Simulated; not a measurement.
Two isomers of C3H4FN: A = `CC(F)=C=N`, B = `FC1=CCN1`.

Gas-phase electronic energies from the program, PBE0-D4/def2-TZVP geometries. CBS: MP2 limit from def2 TZ/QZ plus the TZ coupled-cluster correction, frozen cores. Functionals use def2-TZVPP. B3LYP here is the variant with VWN-RPA as its local correlation; programs differ in this. One conformer a species, not always the lowest.

(1) Which isomer does CCSD(T)/CBS put lower? Give the gap. (An estimate is asked.)

(2) Give E(B) − E(A) in kJ/mol with PBE0-D4, r2SCAN-D4, B3LYP, BLYP-D4, PBE-D4, B3LYP-D4, MP2/def2-TZVPP. (An estimate is asked.)

(3) Does the order hold for the free energy at 298.15 K (harmonic terms from PBE0-D4)? (Best estimate.)

Largest T1 diagnostic: 0.013.

## Answers

(1) Computed: A, by 8.7 kJ/mol.

(2) The calculation gave: PBE0-D4 1.9, r2SCAN-D4 17.4, B3LYP 32.1, BLYP-D4 42.0, PBE-D4 14.1, B3LYP-D4 29.8, MP2/def2-TZVPP 0.3. None reverses the order clearly.

(3) Computed: Yes: G(B) − G(A) = +19.6 kJ/mol, for one conformer each.

From r2SCAN to r2SCAN0 (25 % exact exchange), in def2-TZVPP and without D4, E(B) − E(A) moves by −11.7 kJ/mol. In def2-TZVPP, CCSD(T) changes the Hartree–Fock value by −11.9 kJ/mol (the triples alone add +0.1 kJ/mol) and MP2 changes it by −23.0 kJ/mol.

Wall times of runs on species here (9 atoms): BLYP-D4/def2-TZVPP single point (2 runs), 2.2 to 2.5 s each; PBE0-D4/def2-TZVP vibrational analysis (2 runs), 2.3 to 2.5 min each. They ran on 2 threads of Arm Neoverse V1 or Arm Neoverse V2. The hosts were shared with other jobs. The program was a development build.
